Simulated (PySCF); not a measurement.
**NH3: NMR shifts at several levels of theory**

Aim: compute the NMR shifts of NH3 (`N`) at several levels, and see how far they spread and what each costs.

Computed with PySCF 2.14.0, with density-fitted response routines of our own, on a single molecule in the gas phase. Atoms count from 0, in the outputs and in this text.

**1. The starting structure**

4 atoms, charge 0, multiplicity 1; geometry from: GFN2-xTB.

Bonds of the start (Å): N0–H1 1.01, N0–H2 1.01, N0–H3 1.01.

**2. Nuclear shieldings: X3LYP/pcSseg-0**

The job: settings as JSON, then the geometry in Å.

```
{"job": {"kind": "nmr", "xc": "X3LYP", "basis": "pcSseg-0", "pop": false}, "charge": 0, "multiplicity": 1}
N      0.005567     0.002694     0.269341
H      0.924501    -0.196064    -0.106804
H     -0.630350    -0.700539    -0.086466
H     -0.289484     0.898682    -0.098925
```

Method: GIAO X3LYP/pcSseg-0 NMR shielding, non-relativistic, gas phase.

Run with:

```
$ OMP_NUM_THREADS=1 python probes_run.py task.json out
```

One launch serves the whole session: the jobs run in the order shown.

What it wrote:

```text
coarse grid: 2928 points
cycle   1  E = -56.3553352973  dE = -7.552e-02  |g| = 3.372e-01  |ddm| = 1.451e+00
cycle   2  E = -56.3443471821  dE =  1.099e-02  |g| = 4.203e-01  |ddm| = 6.348e-01
cycle   3  E = -56.3807048266  dE = -3.636e-02  |g| = 5.770e-03  |ddm| = 3.736e-01
cycle   4  E = -56.3807142347  dE = -9.408e-06  |g| = 6.895e-04  |ddm| = 8.324e-03
final grid: 27112 points
cycle   5  E = -56.3770585666  dE = -1.691e-06  |g| = 1.951e-03  |ddm| = 3.542e-03
cycle   6  E = -56.3770581150  dE =  4.516e-07  |g| = 2.509e-03  |ddm| = 3.898e-03
cycle   7  E = -56.3770593568  dE = -1.242e-06  |g| = 2.289e-05  |ddm| = 1.930e-03
cycle   8  E = -56.3770593572  dE = -4.188e-10  |g| = 1.528e-06  |ddm| = 1.077e-04
converged SCF energy = -56.3770593572

GIAO shielding tensors (ppm)
atom      isotropic    diamagn.    paramagn.     s11        s22        s33       span
  0 N      266.434     314.130     -47.696    222.222    288.526    288.555     66.332
  1 H       33.511      30.634       2.877     28.022     28.935     43.575     15.553
  2 H       33.508      30.633       2.875     28.021     28.932     43.570     15.549
  3 H       33.509      30.633       2.876     28.022     28.933     43.572     15.550
```

Wall time 0.2 s (1 thread, shared host).

The references, computed at this level on geometries of the same kind, shield at (ppm): 1H TMS 33.34, 15N NH3 266.4. Their shielding less the atom's gives the shift. The references are single molecules in the gas phase, so shifts against H2O, NH3, PH3, H3PO4 or CFCl3 are not on the usual liquid scales and can be off by tens of ppm. This molecule is itself the reference for 15N, where its shift is zero by definition. Atoms listed in one row are averaged.

| atoms | environment | σ (ppm) | δ (ppm) |
| --- | --- | --- | --- |
| H1, H2, H3 | hydrogen on a nitrogen | 33.51 | -0.17 |
| N0 | nitrogen bonded to 3 H | 266.4 | 0.0 |

**3. Shielding tensors: PW91/pcSseg-0**

The job: settings as JSON, then the geometry in Å.

```
{"job": {"kind": "nmr", "xc": "PW91", "basis": "pcSseg-0", "pop": false}, "charge": 0, "multiplicity": 1}
N      0.005567     0.002694     0.269341
H      0.924501    -0.196064    -0.106804
H     -0.630350    -0.700539    -0.086466
H     -0.289484     0.898682    -0.098925
```

Level: GIAO PW91/pcSseg-0 NMR shielding, non-relativistic, gas phase.

What it wrote:

```text
coarse grid: 2928 points
cycle   1  E = -56.3468631351  dE = -5.168e-02  |g| = 4.111e-01  |ddm| = 1.459e+00
cycle   2  E = -56.2880590179  dE =  5.880e-02  |g| = 6.609e-01  |ddm| = 1.072e+00
cycle   3  E = -56.3838352698  dE = -9.578e-02  |g| = 1.118e-02  |ddm| = 7.637e-01
cycle   4  E = -56.3838777451  dE = -4.248e-05  |g| = 1.119e-03  |ddm| = 2.926e-02
cycle   5  E = -56.3838780608  dE = -3.157e-07  |g| = 9.512e-05  |ddm| = 1.615e-03
final grid: 27112 points
cycle   6  E = -56.3786857062  dE = -1.807e-06  |g| = 4.081e-03  |ddm| = 7.231e-03
cycle   7  E = -56.3786801017  dE =  5.605e-06  |g| = 6.653e-03  |ddm| = 9.442e-03
cycle   8  E = -56.3786890869  dE = -8.985e-06  |g| = 1.817e-05  |ddm| = 5.816e-03
cycle   9  E = -56.3786890870  dE = -1.028e-10  |g| = 2.664e-06  |ddm| = 3.813e-05
converged SCF energy = -56.3786890870

GIAO shielding tensors (ppm)
atom      isotropic    diamagn.    paramagn.     s11        s22        s33       span
  0 N      266.017     313.833     -47.816    220.872    288.576    288.604     67.732
  1 H       33.471      30.563       2.908     28.029     28.870     43.514     15.485
  2 H       33.468      30.562       2.907     28.028     28.868     43.509     15.481
  3 H       33.469      30.562       2.907     28.029     28.868     43.511     15.482
```

Wall time 0.2 s (1 thread, shared host).

This run: δ N0 0.0, H1 -0.35 ppm (means over like atoms).

**4. NMR shieldings: HF/pcSseg-2**

The job: settings as JSON, then the geometry in Å.

```
{"job": {"kind": "nmr", "xc": "HF", "basis": "pcSseg-2", "pop": false}, "charge": 0, "multiplicity": 1}
N      0.005567     0.002694     0.269341
H      0.924501    -0.196064    -0.106804
H     -0.630350    -0.700539    -0.086466
H     -0.289484     0.898682    -0.098925
```

Method: GIAO HF/pcSseg-2 NMR shielding, non-relativistic, gas phase.

What it wrote:

```text
final grid: 27112 points
cycle   1  E = -56.2060143029  dE = -1.578e-01  |g| = 2.365e-01  |ddm| = 1.084e+00
cycle   2  E = -56.2179140821  dE = -1.190e-02  |g| = 7.936e-02  |ddm| = 1.834e-01
cycle   3  E = -56.2191225928  dE = -1.209e-03  |g| = 2.383e-02  |ddm| = 4.556e-02
cycle   4  E = -56.2192758062  dE = -1.532e-04  |g| = 5.440e-03  |ddm| = 1.550e-02
cycle   5  E = -56.2192896880  dE = -1.388e-05  |g| = 1.116e-03  |ddm| = 5.409e-03
cycle   6  E = -56.2192908319  dE = -1.144e-06  |g| = 3.157e-04  |ddm| = 1.903e-03
cycle   7  E = -56.2192909349  dE = -1.030e-07  |g| = 5.341e-05  |ddm| = 6.488e-04
cycle   8  E = -56.2192909375  dE = -2.512e-09  |g| = 4.667e-06  |ddm| = 1.721e-04
cycle   9  E = -56.2192909375  dE = -1.098e-11  |g| = 5.487e-07  |ddm| = 1.908e-05
converged SCF energy = -56.2192909375

GIAO shielding tensors (ppm)
atom      isotropic    diamagn.    paramagn.     s11        s22        s33       span
  0 N      262.457     312.838     -50.381    234.825    276.262    276.283     41.459
  1 H       31.457      31.317       0.140     25.549     26.449     42.374     16.825
  2 H       31.454      31.318       0.136     25.547     26.445     42.370     16.823
  3 H       31.455      31.316       0.139     25.547     26.446     42.371     16.823
```

Run time: 0.3 s. Hardware: 1 thread, shared host.

This run: σ N0 262.5, H1 31.46 ppm (means over like atoms).

**5. NMR shieldings: LDA/pcSseg-2**

The job: settings as JSON, then the geometry in Å.

```
{"job": {"kind": "nmr", "xc": "LDA", "basis": "pcSseg-2", "pop": false}, "charge": 0, "multiplicity": 1}
N      0.005567     0.002694     0.269341
H      0.924501    -0.196064    -0.106804
H     -0.630350    -0.700539    -0.086466
H     -0.289484     0.898682    -0.098925
```

With the program's defaults for keys left out, this is: GIAO LDA/pcSseg-2 NMR shielding, non-relativistic, gas phase.

What it wrote:

```text
coarse grid: 2928 points
cycle   1  E = -56.0504981217  dE = -5.661e-02  |g| = 5.007e-01  |ddm| = 1.098e+00
cycle   2  E = -55.9010463178  dE =  1.495e-01  |g| = 9.542e-01  |ddm| = 9.147e-01
cycle   3  E = -56.1051492781  dE = -2.041e-01  |g| = 2.313e-02  |ddm| = 6.409e-01
cycle   4  E = -56.1052701936  dE = -1.209e-04  |g| = 6.406e-03  |ddm| = 2.005e-02
cycle   5  E = -56.1052778660  dE = -7.672e-06  |g| = 7.614e-04  |ddm| = 8.676e-03
final grid: 27112 points
cycle   6  E = -56.1043652653  dE = -2.071e-05  |g| = 3.452e-03  |ddm| = 9.020e-03
cycle   7  E = -56.1043599507  dE =  5.315e-06  |g| = 6.152e-03  |ddm| = 3.966e-03
cycle   8  E = -56.1043675061  dE = -7.555e-06  |g| = 3.419e-04  |ddm| = 2.985e-03
cycle   9  E = -56.1043675274  dE = -2.131e-08  |g| = 2.569e-05  |ddm| = 3.482e-04
cycle  10  E = -56.1043675276  dE = -1.625e-10  |g| = 2.127e-06  |ddm| = 3.904e-05
converged SCF energy = -56.1043675276

GIAO shielding tensors (ppm)
atom      isotropic    diamagn.    paramagn.     s11        s22        s33       span
  0 N      268.540     316.075     -47.535    231.895    286.854    286.871     54.976
  1 H       31.321      31.317       0.004     25.609     26.146     42.208     16.599
  2 H       31.318      31.318       0.000     25.608     26.143     42.204     16.596
  3 H       31.319      31.316       0.003     25.608     26.143     42.205     16.597
```

Wall time 0.7 s (1 thread, shared host).

Key values: σ N0 268.5, H1 31.32 ppm (means over like atoms).

**6. NMR shieldings: PBE/pcSseg-2**

The job: settings as JSON, then the geometry in Å.

```
{"job": {"kind": "nmr", "xc": "PBE", "basis": "pcSseg-2", "pop": false}, "charge": 0, "multiplicity": 1}
N      0.005567     0.002694     0.269341
H      0.924501    -0.196064    -0.106804
H     -0.630350    -0.700539    -0.086466
H     -0.289484     0.898682    -0.098925
```

Method: GIAO PBE/pcSseg-2 NMR shielding, non-relativistic, gas phase.

What it wrote:

```text
coarse grid: 2928 points
cycle   1  E = -56.4600342304  dE = -5.671e-02  |g| = 4.854e-01  |ddm| = 1.076e+00
cycle   2  E = -56.3244215099  dE =  1.356e-01  |g| = 9.082e-01  |ddm| = 8.835e-01
cycle   3  E = -56.5117128234  dE = -1.873e-01  |g| = 2.148e-02  |ddm| = 6.107e-01
cycle   4  E = -56.5118094853  dE = -9.666e-05  |g| = 5.948e-03  |ddm| = 2.058e-02
cycle   5  E = -56.5118160087  dE = -6.523e-06  |g| = 4.935e-04  |ddm| = 7.136e-03
final grid: 27112 points
cycle   6  E = -56.5123231837  dE = -2.110e-05  |g| = 9.185e-03  |ddm| = 1.080e-02
cycle   7  E = -56.5122832181  dE =  3.997e-05  |g| = 1.668e-02  |ddm| = 1.183e-02
cycle   8  E = -56.5123399268  dE = -5.671e-05  |g| = 3.506e-04  |ddm| = 8.303e-03
cycle   9  E = -56.5123399497  dE = -2.285e-08  |g| = 3.575e-05  |ddm| = 4.166e-04
cycle  10  E = -56.5123399500  dE = -2.883e-10  |g| = 4.408e-06  |ddm| = 4.517e-05
converged SCF energy = -56.5123399500

GIAO shielding tensors (ppm)
atom      isotropic    diamagn.    paramagn.     s11        s22        s33       span
  0 N      263.144     314.983     -51.840    226.794    281.310    281.327     54.533
  1 H       31.680      31.545       0.136     26.096     26.788     42.158     16.062
  2 H       31.677      31.546       0.131     26.094     26.785     42.153     16.059
  3 H       31.678      31.544       0.134     26.095     26.785     42.154     16.060
```

It took 1.1 s on 1 thread, shared host.

In short: σ N0 263.1, H1 31.68 ppm (means over like atoms).

**7. NMR shieldings: BLYP/pcSseg-2**

The job: settings as JSON, then the geometry in Å.

```
{"job": {"kind": "nmr", "xc": "BLYP", "basis": "pcSseg-2", "pop": false}, "charge": 0, "multiplicity": 1}
N      0.005567     0.002694     0.269341
H      0.924501    -0.196064    -0.106804
H     -0.630350    -0.700539    -0.086466
H     -0.289484     0.898682    -0.098925
```

Method: GIAO BLYP/pcSseg-2 NMR shielding, non-relativistic, gas phase.

What it wrote:

```text
coarse grid: 2928 points
cycle   1  E = -56.5050447246  dE = -5.039e-02  |g| = 5.091e-01  |ddm| = 1.082e+00
cycle   2  E = -56.3412123796  dE =  1.638e-01  |g| = 9.804e-01  |ddm| = 9.518e-01
cycle   3  E = -56.5611592406  dE = -2.199e-01  |g| = 2.513e-02  |ddm| = 6.772e-01
cycle   4  E = -56.5613063544  dE = -1.471e-04  |g| = 6.548e-03  |ddm| = 2.127e-02
cycle   5  E = -56.5613144055  dE = -8.051e-06  |g| = 6.739e-04  |ddm| = 8.351e-03
final grid: 27112 points
cycle   6  E = -56.5632619941  dE = -2.018e-05  |g| = 6.454e-03  |ddm| = 9.801e-03
cycle   7  E = -56.5632409158  dE =  2.108e-05  |g| = 1.199e-02  |ddm| = 8.293e-03
cycle   8  E = -56.5632700809  dE = -2.917e-05  |g| = 3.189e-04  |ddm| = 5.999e-03
cycle   9  E = -56.5632701005  dE = -1.957e-08  |g| = 3.826e-05  |ddm| = 3.581e-04
cycle  10  E = -56.5632701008  dE = -3.137e-10  |g| = 6.024e-06  |ddm| = 5.256e-05
converged SCF energy = -56.5632701008

GIAO shielding tensors (ppm)
atom      isotropic    diamagn.    paramagn.     s11        s22        s33       span
  0 N      259.851     313.207     -53.356    222.401    278.567    278.585     56.185
  1 H       31.775      31.623       0.152     26.288     27.002     42.035     15.748
  2 H       31.772      31.623       0.148     26.286     26.998     42.031     15.745
  3 H       31.773      31.622       0.151     26.287     26.999     42.032     15.745
```

Run time: 1.1 s. Hardware: 1 thread, shared host.

Key values: σ N0 259.9, H1 31.77 ppm (means over like atoms).

[end of part 1 of 2]
